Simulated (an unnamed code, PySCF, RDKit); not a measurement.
Noncovalent pair: HF (SMILES F) (first 2 atoms) with HF (SMILES F); geometry from B3LYP-D3(BJ)/def2-TZVP, rigid monomers moved along the line of their centres of mass till F1···H4 is 2.52 Å.
(charge 0, multiplicity 1):
```csv
atom,x (Å),y (Å),z (Å)
F,-0.0019,-0.0457,0.2412
H,-0.5306,-0.7020,-0.1468
F,-0.1707,-0.4023,3.6556
H,-0.0255,-0.1805,2.7623
```

Counterpoise-corrected where a basis set is named; no monomer relaxation. Rows marked so take none. RDKit's UFF carries no charges.

Cores are frozen in the correlated methods. CBS: X⁻³ extrapolation of the correlation energy, Hartree–Fock from the larger set. Rows in 6-311+G**, 6-31G* carry no dispersion term and start afresh at each structure (6-31G* with six Cartesian d functions).

Codes used: unnamed code (Gaussian orbitals); PySCF for 6-311+G** rows, 6-31G* rows, the dispersion terms; RDKit for the force fields. Values without a source in brackets are computed.

```csv
level,interaction energy (kJ/mol)
UFF,0.6
HF/6-31G* (no counterpoise),-15.6
r2SCAN/def2-TZVPPD,-11.4
B3LYP/6-311+G** (no counterpoise),(withheld)
B3LYP-D4/def2-TZVPPD,-11.1
MP2/aug-cc-pVDZ,-10.8
SCS-MP2/aug-cc-pVDZ,-10.5
SCS-MP2/aug-cc-pVQZ,-10.7
"CCSD(T)/CBS(aug-cc-pVTZ, aug-cc-pVQZ)",-11.3
```

**Question.** Complete the blanks.

**Answer.** 
- B3LYP/6-311+G** (no counterpoise), interaction energy (kJ/mol): -12.2

The unnamed code is a first-principles code.
